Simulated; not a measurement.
Two isomers of C3H5NS: A = `CC1=NCS1`, B = `C=C=NCS`.

Program: an electronic-structure code. Geometries: PBE0-D4/def2-TZVP. ΔE: electronic, gas phase. CCSD(T)/CBS adds triple-zeta CCSD(T) − MP2 to the extrapolated MP2 energy (def2 sets, frozen cores). Functionals use def2-TZVPP. B3LYP here is the variant with VWN-RPA as its local correlation; programs differ in this. One conformer a species, not always the lowest.

(1) Which isomer does CCSD(T)/CBS put lower? Give the gap. (Best estimate.)

(2) Give E(B) − E(A) in kcal/mol with HF/def2-TZVPP, r2SCAN-D4, CCSD(T)/def2-TZVPP, PBE-D4, ωB97M-V, B3LYP-D4, B3LYP. (Estimate.)

Largest T1 diagnostic: 0.013.

Results:

(1) The program gave: A, by 18.5 kcal/mol.

(2) Computed: HF/def2-TZVPP 11.5, r2SCAN-D4 16.1, CCSD(T)/def2-TZVPP 17.8, PBE-D4 16.9, ωB97M-V 16.7, B3LYP-D4 12.7, B3LYP 11.8. None reverses the order clearly.

From PBE to PBE0 (25 % exact exchange), in def2-TZVPP and without D4, E(B) − E(A) moves by +1.8 kcal/mol. In def2-TZVPP, CCSD(T) changes the Hartree–Fock value by +6.3 kcal/mol (the triples alone add +0.9 kcal/mol) and MP2 changes it by +8.4 kcal/mol.

Wall-clock times of runs on species here (10 atoms): PBE-D4/def2-TZVPP single point (2 runs), 2.8 to 3.1 s each; PBE0-D4/def2-TZVP vibrational analysis, 3.2 min. They ran on 4 threads of Arm Neoverse V1 or virtual AMD Turin. The hosts were shared, so the times are rough. The program was a development build.
